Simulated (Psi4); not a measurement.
# C3HO (SMILES [C]#CC=O): UDSD-PBEP86/def2-SVPD (density fitting for correlation)

Aim: the vertical electron affinity of C3HO at UDSD-PBEP86/def2-SVPD (density fitting for correlation), from 2 runs. 

The calculation is run with Psi4 1.11.

1 further run of the same task is left out (it didn't finish).

## Step 1: The molecule

C3HO has 5 atoms, charge 0, and is taken as a doublet. SMILES: `[C]#CC=O`. The shape is that of a GFN2-xTB optimisation.

Bond lengths: C1–C2 1.204 Å, C2–C3 1.433 Å, C3–O4 1.192 Å, C3–H5 1.109 Å. Angles: C1–C2–C3 173.2°, C2–C3–O4 126.8°, C2–C3–H5 109.9°, O4–C3–H5 123.3°.

## Step 2: A single-point energy at UDSD-PBEP86/def2-SVPD (density fitting for correlation)

Input file c3ho.xyz:

```xyz
5
C3HO
C      0.611360    -1.277770     1.466310
C      0.305480    -0.490630     0.608040
C     -0.201080     0.357310    -0.429660
O     -1.240360     0.243230    -1.001700
H      0.524600     1.167860    -0.642990
```

Input file calc.py:

```python
import psi4

psi4.set_memory(1600000000)
psi4.set_num_threads(1)
psi4.core.set_output_file('run.log', False)

with open('c3ho.xyz') as f:
    atoms = ''.join(f.readlines()[2:])
geom = psi4.geometry('0 2\n' + atoms + 'symmetry c1\nno_reorient\nno_com')

options = {'reference': 'uks', 'puream': True, 'e_convergence': 1e-09, 'd_convergence': 1e-08, 'scf_type': 'pk', 'dft_radial_points': 99, 'dft_spherical_points': 590, 'num_frozen_docc': 4, 'maxiter': 200}
psi4.set_options(options)

e = psi4.energy("dsd-pbep86/def2-SVPD")
print(f'dsd-pbep86/def2-SVPD energy: {e:.10f} Eh')
```

On the command line:

```console
$ python calc.py
```

run.log, shortened:

```text
[...]
  Running in c1 symmetry.
[...]
  Nuclear repulsion =   83.323084733669958
[...]
  Multiplicity = 2
[...]
  Nalpha       = 14
  Nbeta        = 13
[...]
    Number of basis functions: 91
[...]
   @UKS iter   1:  -189.01106710226651   -7.38841e-01   5.20418e-03 DIIS/ADIIS
[...]
   @UKS iter  22:  -189.13145634127505   -5.94014e-12   6.11316e-09 DIIS
[...]
   @S^2 Observed:                9.776091311E-01
[...]
    Orbital Energies [Eh]
    ---------------------
    Alpha Occupied:
       1A    -20.095204     2A    -11.006788     3A    -10.971729
       4A    -10.907907     5A     -1.301371     6A     -0.996806
       7A     -0.854053     8A     -0.675755     9A     -0.615583
      10A     -0.575045    11A     -0.528196    12A     -0.433565
      13A     -0.427947    14A     -0.409596
    Alpha Virtual:
      15A     -0.003168    16A      0.069600    17A      0.084146
      18A      0.116189    19A      0.147227    20A      0.151911
      21A      0.155324    22A      0.176785    23A      0.191644
      24A      0.201118    25A      0.240857    26A      0.253477
[...]
  @UKS Final Energy:  -189.13145634127505
   => Energetics <=
    Nuclear Repulsion Energy =             83.3230847336699583
    One-Electron Energy =                -420.8449548066507759
    Two-Electron Energy =                 155.5189640658022654
    DFT Exchange-Correlation Energy =      -7.1285503340964738
    Empirical Dispersion Energy =           0.0000000000000000
    VV10 Nonlocal Energy =                  0.0000000000000000
    Total Energy =                       -189.1314563412750545
[...]
 Multipole Moments:
 ------------------------------------------------------------------------------------
     Multipole            Electronic (a.u.)      Nuclear  (a.u.)        Total (a.u.)
 ------------------------------------------------------------------------------------
 L = 1.  Multiply by 2.5417464519 to convert [e a0] to [Debye]
 Dipole X            :         10.5122469           -9.6446330            0.8676139
 Dipole Y            :         10.1882287          -10.1154016            0.0728271
 Dipole Z            :         -1.7928379            2.2894977            0.4966598
 Magnitude           :                                                    1.0023615
[...]
```

On the terminal:

```text
dsd-pbep86/def2-SVPD energy: -189.4108295930 Eh
```

It took 35 s on 1 thread of Intel Xeon Platinum 8488C (Sapphire Rapids), shared host; peak memory 0.7 GiB.

## Step 3: The singlet anion, same level

Input file c3ho.in:

```
memory 1600 MB

molecule {
  -1 1
  C      0.611360    -1.277770     1.466310
  C      0.305480    -0.490630     0.608040
  C     -0.201080     0.357310    -0.429660
  O     -1.240360     0.243230    -1.001700
  H      0.524600     1.167860    -0.642990
  symmetry c1
}

set globals {
  basis                def2-SVPD
  reference            rks
  puream               true
  e_convergence        1e-09
  d_convergence        1e-08
  scf_type             pk
  dft_radial_points    99
  dft_spherical_points 590
  num_frozen_docc      4
}

energy("dsd-pbep86")
print_variables()
```

On the command line:

```console
$ psi4 c3ho.in c3ho.out -n 1
```

c3ho.out, shortened:

```text
[...]
  Running in c1 symmetry.
[...]
  Nuclear repulsion =   83.323084733669958
[...]
  Multiplicity = 1
[...]
  Nalpha       = 14
  Nbeta        = 14
[...]
    Number of basis functions: 91
[...]
   @RKS iter   1:  -189.07497062867191   -8.02745e-01   6.04836e-03 DIIS/ADIIS
[...]
   @RKS iter  13:  -189.24081041393211   -7.92966e-12   5.17920e-09 DIIS
[...]
    Orbital Energies [Eh]
    ---------------------
    Doubly Occupied:
       1A    -19.887087     2A    -10.799185     3A    -10.626201
       4A    -10.610215     5A     -1.104860     6A     -0.721176
       7A     -0.601952     8A     -0.462774     9A     -0.420041
      10A     -0.340163    11A     -0.213501    12A     -0.147178
      13A     -0.141355    14A     -0.135886
[...]
  @RKS Final Energy:  -189.24081041393211
   => Energetics <=
    Nuclear Repulsion Energy =             83.3230847336699583
    One-Electron Energy =                -427.5448746233193447
    Two-Electron Energy =                 162.1900951561778754
    DFT Exchange-Correlation Energy =      -7.2091156804606253
    Empirical Dispersion Energy =           0.0000000000000000
    VV10 Nonlocal Energy =                  0.0000000000000000
    Total Energy =                       -189.2408104139321097
[...]
 Multipole Moments:
 ------------------------------------------------------------------------------------
     Multipole            Electronic (a.u.)      Nuclear  (a.u.)        Total (a.u.)
 ------------------------------------------------------------------------------------
 L = 1.  Multiply by 2.5417464519 to convert [e a0] to [Debye]
 Dipole X            :         -0.9707941            0.6764440           -0.2943501
 Dipole Y            :          0.1665673            1.3069473            1.4735146
 Dipole Z            :         -0.7650330           -0.6621062           -1.4271392
 Magnitude           :                                                    2.0723449
[...]
```

It took 14 s on 1 thread of Intel Xeon Platinum 8488C (Sapphire Rapids), shared host; peak memory 0.7 GiB.

## Step 4: Outcome

At UDSD-PBEP86/def2-SVPD (density fitting for correlation), 4 core orbitals frozen:

| quantity | value |
| --- | --- |
| doublet C3HO: total energy | -189.41083 Eh |
| doublet C3HO: HOMO energy (SCF part's orbitals) (highest over α and β) | -11.09 eV |
| doublet C3HO: LUMO energy (SCF part's orbitals) (lowest over α and β) | -2.15 eV |
| doublet C3HO: ⟨S²⟩ | 0.978 |
| singlet anion: total energy | -189.54661 Eh |
| singlet anion: HOMO energy (SCF part's orbitals) | -3.70 eV |
| singlet anion: LUMO energy (SCF part's orbitals) | 5.87 eV |
| singlet anion: HOMO–LUMO gap (to an unbound level, set by the basis) | 9.57 eV |
| vertical electron affinity (to the singlet anion) | 3.695 eV |

At fixed nuclei the extra electron is bound by 3.69 eV (85 kcal/mol). ⟨S²⟩ (doublet C3HO) is 0.98 where a pure doublet has 0.75: the reference is spin-contaminated.
